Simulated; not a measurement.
Relaxing CdPd

All numbers below come from DFT PBE, scalar-relativistic, plane waves, PAW. Cutoff 420 eV, Γ-centred k mesh, Gaussian smearing, no spin polarisation in the final step.

The start puts CdPd on the caesium chloride structure type (Pm-3m, No. 221), with Cd in place of Cs, Pd in place of Cl, at a guessed volume.

```
CELL_PARAMETERS angstrom
3.23200 0.00000 0.00000
0.00000 3.23200 0.00000
0.00000 0.00000 3.23200
ATOMIC_POSITIONS crystal
Cd 0.00000 0.00000 0.00000
Pd 0.50000 0.50000 0.50000
```

Cell and atoms relax at zero pressure; the relaxation can't lower the symmetry of the start. After a coarse first stage the cell is made exact in the group found at 0.06 Å.

Formation energies are uncorrected and refer to the elements' standard structures at the same level.

**Question.** Describe the relaxed structure.

**Answer.** It keeps Pm-3m (No. 221). The result has the caesium chloride structure. Conventional cell: a = 3.272 Å. Cd is coordinated by 8 Pd at 2.83 Å and 6 Cd at 3.27 Å; Pd is coordinated by 8 Cd at 2.83 Å and 6 Pd at 3.27 Å.

```xyz
2
Lattice="3.2724 0.0000 0.0000 0.0000 3.2724 0.0000 0.0000 0.0000 3.2724" Properties=species:S:1:pos:R:3 pbc="T T T"
Cd    0.0000    0.0000    0.0000
Pd    1.6362    1.6362    1.6362
```

**Question.** What are its volume, energy, density and gap?

**Answer.** The volume per atom is 17.52 Å³ and the density is 10.37 g/cm³. The energy over the elements is -0.41 eV/atom. The gap on the 16×16×16 mesh is 0 eV (a metal).

The final run used a 16×16×16 mesh on its 2-atom cell and 0.10 eV smearing. For metals, differences of a few meV/atom aren't resolved. A later test with randomly moved atoms came back to it.

Cost: 5 runs of about 7.9 core-minutes in all, on Arm Neoverse V2 (shared hosts).